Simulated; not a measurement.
C3H5ClO can be A, `OC/C=C/Cl`, or B, `C/C(O)=C/Cl`.

Gas-phase electronic energies from the program, PBE0-D4/def2-TZVP geometries. CCSD(T)/CBS adds triple-zeta CCSD(T) − MP2 to the extrapolated MP2 energy (def2 sets, frozen cores). Double bonds are as drawn, so ΔE can hold a change between cis and trans. Functionals use def2-TZVPP. B3LYP here is the variant with VWN-RPA as its local correlation; programs differ in this. One conformer a species, not always the lowest.

(1) Which is lower in electronic energy at CCSD(T)/CBS, and by how much? (Best estimate.)

(2) Give E(B) − E(A) in kcal/mol with B3LYP, CCSD/def2-TZVPP, B2PLYP, CCSD(T)/def2-TZVPP, HF/def2-TZVPP, r2SCAN-D4, ωB97M-V. (An estimate is asked.)

Largest T1 diagnostic: 0.012.

## Answers

(1) The program gave: B, by 11.2 kcal/mol.

(2) The calculation gave: B3LYP -11.3, CCSD/def2-TZVPP -10.5, B2PLYP -11.5, CCSD(T)/def2-TZVPP -10.9, HF/def2-TZVPP -9.7, r2SCAN-D4 -13.4, ωB97M-V -12.1. None reverses the order clearly.

In def2-TZVPP, CCSD(T) changes the Hartree–Fock value by −1.3 kcal/mol (the triples alone add −0.4 kcal/mol) and MP2 changes it by −2.1 kcal/mol.

Wall times of runs on species here (10 atoms): PBE0-D4/def2-TZVPP single point (2 runs), 1.9 to 2.6 s each; PBE0-D4/def2-TZVP vibrational analysis, 89 s. They ran on 4 threads of Arm Neoverse V1 or Intel Xeon 6975P-C. The hosts were shared, so the times are rough. The program was a development build.
